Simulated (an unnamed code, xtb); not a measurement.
Ranking isomers of C3H3N

9 gas-phase structures of C3H3N, found in a search over its isomers (lower ones may exist). Each was relaxed with GFN2-xTB:

A. `[C-]#[N+]C=C`, a singlet
B. `C=C=C=N`, a singlet
C. `[CH-]=[N+]=C=C`, a singlet
D. a triplet given by its coordinates
E. `N=C1C=C1`, a singlet
F. `C=CC#N`, a singlet
G. `[H]/N=C/C#C`, a singlet
H. `C=C1C=N1`, a singlet
I. `C#CN=C`, a singlet

D (Å):

| atom | x (Å) | y (Å) | z (Å) |
| --- | --- | --- | --- |
| C | -0.1387 | -1.7951 | -0.8027 |
| C | 0.7610 | -0.8077 | -1.3001 |
| C | 1.5421 | 0.0904 | -1.7576 |
| N | 2.2773 | 0.9281 | -2.1942 |
| H | -0.8942 | -2.0404 | -1.5559 |
| H | 0.3993 | -2.7124 | -0.5438 |
| H | -0.6513 | -1.4326 | 0.0938 |

Close contacts (Å): C1–C2 1.43, C2–C3 1.28, C3–N4 1.20, C1–H5 1.09, C1–H6 1.09, C1–H7 1.09.

Problem. Estimate their order in r2SCAN-D4/def2-SVP energy at these geometries, lowest first.

Solution. Calculated order at r2SCAN-D4/def2-SVP: F (0.000), A (0.873), B (1.355), G (1.540), I (1.725), E (1.816), H (1.945), D (1.959), C (2.568) eV. Less than 1 kcal/mol parts H and D, so the order within that pair means little.

Energies above the lowest of each column, in eV; the last columns are at PBE0-D3(BJ)/def2-SVP geometries and were run for some of them only (a dash: not run or not comparable):

```json
{"structure": "F", "GFN2-xTB": "0.000", "HF/STO-3G": "0.000", "r2SCAN-D4/def2-SVP": "0.000", "PBE0-D3(BJ)/def2-SVP": "0.000", "CCSD(T)/def2-TZVP": "0.000"}
{"structure": "A", "GFN2-xTB": "0.847", "HF/STO-3G": "0.965", "r2SCAN-D4/def2-SVP": "0.873", "PBE0-D3(BJ)/def2-SVP": "0.859", "CCSD(T)/def2-TZVP": "0.965"}
{"structure": "B", "GFN2-xTB": "0.957", "HF/STO-3G": "2.829", "r2SCAN-D4/def2-SVP": "1.355", "PBE0-D3(BJ)/def2-SVP": "1.437", "CCSD(T)/def2-TZVP": "1.786"}
{"structure": "G", "GFN2-xTB": "1.046", "HF/STO-3G": "2.138", "r2SCAN-D4/def2-SVP": "1.540", "PBE0-D3(BJ)/def2-SVP": "–", "CCSD(T)/def2-TZVP": "–"}
{"structure": "I", "GFN2-xTB": "0.799", "HF/STO-3G": "2.438", "r2SCAN-D4/def2-SVP": "1.725", "PBE0-D3(BJ)/def2-SVP": "–", "CCSD(T)/def2-TZVP": "–"}
{"structure": "E", "GFN2-xTB": "1.394", "HF/STO-3G": "2.999", "r2SCAN-D4/def2-SVP": "1.816", "PBE0-D3(BJ)/def2-SVP": "–", "CCSD(T)/def2-TZVP": "–"}
{"structure": "H", "GFN2-xTB": "1.484", "HF/STO-3G": "2.576", "r2SCAN-D4/def2-SVP": "1.945", "PBE0-D3(BJ)/def2-SVP": "–", "CCSD(T)/def2-TZVP": "–"}
{"structure": "D", "GFN2-xTB": "–", "HF/STO-3G": "0.406", "r2SCAN-D4/def2-SVP": "1.959", "PBE0-D3(BJ)/def2-SVP": "–", "CCSD(T)/def2-TZVP": "–"}
{"structure": "C", "GFN2-xTB": "1.656", "HF/STO-3G": "4.318", "r2SCAN-D4/def2-SVP": "2.568", "PBE0-D3(BJ)/def2-SVP": "–", "CCSD(T)/def2-TZVP": "–"}
```

Every level run on F puts it lowest or level with the lowest. Some further structures that were screened fall inside this span and aren't listed. Frequencies (PBE0-D3(BJ)/def2-SVP) were run for A, B, F alone. GFN2-xTB has no spin polarisation and isn't compared across spin states. Open shells are spin-unrestricted, some with notable spin contamination.

Over these structures GFN2-xTB departs from r2SCAN-D4/def2-SVP by 0.244 eV on average once a common shift is removed. The r2SCAN-D4/def2-SVP energy: about 3.6 s on a shared host (unnamed code).

Hardware for the timed runs behind this: one thread of AMD EPYC (Zen 3). The machines were shared with other jobs. The unnamed code was a development build.
